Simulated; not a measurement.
`CCOC#N` + `C=C=O` → `N#CC=C=O` + `CCO` at 700 K and 1 bar (formal exchange of groups at a C–O bond).

Isolated molecules relaxed with PBE0-D4/def2-TZVP; ΔE leaves out vibrations. CBS: MP2 limit from def2 TZ/QZ plus the TZ coupled-cluster correction, frozen cores. This one scheme is used for every species. Each species was taken in one conformer, which may not be the lowest.

```json
{"species": "`CCOC#N`", "CCSD(T)/CBS energy (Eh)": "-246.99416", "H − E (kJ/mol)": "272.4", "S (J/(mol·K))": "407.3"}
{"species": "`C=C=O`", "CCSD(T)/CBS energy (Eh)": "-152.43640", "H − E (kJ/mol)": "120.8", "S (J/(mol·K))": "294.6"}
{"species": "`N#CC=C=O`", "CCSD(T)/CBS energy (Eh)": "-244.56750", "H − E (kJ/mol)": "134.0", "S (J/(mol·K))": "362.3"}
{"species": "`CCO`", "CCSD(T)/CBS energy (Eh)": "-154.88256", "H − E (kJ/mol)": "262.0", "S (J/(mol·K))": "346.5"}
```

H − E and S are ideal-gas, rigid-rotor, harmonic terms from PBE0-D4/def2-TZVP, for one conformer and one mirror image of each species. 1 Eh = 2625.50 kJ/mol, R = 8.31446 J/(mol·K).

Q: By hand: ΔE, ΔH, ΔS and ΔG.

A: ΔE = (-244.56750) + (-154.88256) − (-246.99416) − (-152.43640) = -0.01950 Eh = -51.2 kJ/mol. Δ(H − E) = 134.0 + 262.0 − 272.4 − 120.8 = 2.8, so ΔH = -48.4 kJ/mol. ΔS = 362.3 + 346.5 − 407.3 − 294.6 = 6.9 J/(mol·K). ΔG = -48.4 − 700 × (6.9)/1000 = -53.2 kJ/mol.

Q: By hand: the equilibrium constant, and the temperature at which ΔG would vanish if ΔH and ΔS stayed fixed.

A: log₁₀ K = −ΔG/(RT ln 10) = 4.0. ΔH and −TΔS have one sign here, so there is no such temperature.

The number of gas molecules stays the same, so ΔS is small and ΔH decides. A doubt of 5 kJ/mol in ΔE shifts log₁₀ K by 0.4 here. Other conformers and mirror images would add mixing entropy, several J/(mol·K) or more a flexible species. These are equilibria of isolated gas molecules and say nothing of rates. Largest T1 diagnostic: 0.017 (customary marks: 0.02 for closed shells, 0.045 for open ones).

ΔS is within the doubt of such terms, so its sign, and with it that verdict, could turn.

Wall-clock times of runs on species here (5 to 10 atoms): PBE0-D4/def2-TZVP relaxation (4 runs), 6 to 14 s each; PBE0-D4/def2-TZVP vibrational analysis (4 runs), 21 to 64 s each. They ran on 2 to 4 threads of AMD EPYC 9R45 or Arm Neoverse V1 (where recorded). Some hosts were shared, so the times are rough. The program was a development build.
